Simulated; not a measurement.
## A relaxation, step by step

CH2F3, doublet, PBE0-D4/def2-TZVP. Settings:

```yaml
hamiltonian: {xc: pbe0, dispersion: d4}
relax: {f_tol: 0.005, max_steps: 200}
```

Start, a step off a saddle point along its unstable mode:

```
6
angstrom
F 0.2676 0.7274 -1.1842
C 0.3151 0.4931 1.1320
F -1.1434 -0.9647 -0.2472
F 1.5800 0.2959 1.0871
H -0.2283 0.0791 -1.0489
H -0.7908 -0.6309 0.2614
```

| step | energy less the last (meV) | largest force component (eV/Å) |
| --- | --- | --- |
| 1 | 3556.0 | 23.460 |
| 2 | 50.7 | 0.681 |
| 3 | 50.1 | 1.139 |
| 4 (rejected trial) | 56.8 | 1.818 |
| 5 | 7.0 | 0.371 |
| 6 | 0.6 | 0.036 |
| 7 | 0.3 | 0.016 |
| 8 | 0.1 | 0.010 |
| 9 | 0.0 | 0.006 |
| 10 | 0.0 | 0.004 |

Step 2, positions (Å) and forces (eV/Å):

| atom | x | y | z | Fx | Fy | Fz |
| --- | --- | --- | --- | --- | --- | --- |
| F1 | 0.296 | 0.780 | -1.216 | 0.574 | 0.647 | -0.037 |
| C2 | 0.410 | 0.560 | 1.192 | 0.613 | -0.263 | -0.116 |
| F3 | -1.253 | -1.069 | -0.378 | 0.332 | 0.318 | 0.429 |
| F4 | 1.657 | 0.320 | 1.178 | -0.681 | 0.157 | 0.081 |
| H5 | -0.284 | 0.063 | -1.155 | -0.604 | -0.594 | -0.222 |
| H6 | -0.826 | -0.654 | 0.379 | -0.235 | -0.266 | -0.135 |

Step 6, positions (Å) and forces (eV/Å):

| atom | x | y | z | Fx | Fy | Fz |
| --- | --- | --- | --- | --- | --- | --- |
| F1 | 0.322 | 0.755 | -1.290 | -0.005 | 0.026 | -0.009 |
| C2 | 0.408 | 0.475 | 1.209 | 0.025 | 0.012 | -0.004 |
| F3 | -1.248 | -1.026 | -0.335 | -0.011 | 0.025 | 0.029 |
| F4 | 1.656 | 0.358 | 1.264 | -0.033 | -0.008 | 0.005 |
| H5 | -0.360 | 0.112 | -1.268 | 0.016 | -0.020 | -0.005 |
| H6 | -0.778 | -0.674 | 0.420 | 0.008 | -0.036 | -0.016 |

Step 9, positions (Å) and forces (eV/Å):

| atom | x | y | z | Fx | Fy | Fz |
| --- | --- | --- | --- | --- | --- | --- |
| F1 | 0.314 | 0.763 | -1.302 | 0.001 | 0.000 | -0.004 |
| C2 | 0.408 | 0.478 | 1.210 | -0.001 | 0.003 | 0.005 |
| F3 | -1.250 | -1.021 | -0.329 | -0.006 | -0.005 | 0.000 |
| F4 | 1.654 | 0.351 | 1.274 | 0.001 | 0.000 | -0.003 |
| H5 | -0.356 | 0.107 | -1.275 | 0.004 | 0.003 | 0.004 |
| H6 | -0.770 | -0.678 | 0.422 | 0.000 | -0.001 | -0.002 |

Last step (10):

```
6
angstrom
F 0.3155 0.7629 -1.3018
C 0.4083 0.4783 1.2124
F -1.2518 -1.0217 -0.3295
F 1.6546 0.3522 1.2718
H -0.3551 0.1077 -1.2748
H -0.7713 -0.6795 0.4221
```

Hardware: 4 CPU threads of an Arm Neoverse V1, shared host. Wall time about 22 s.
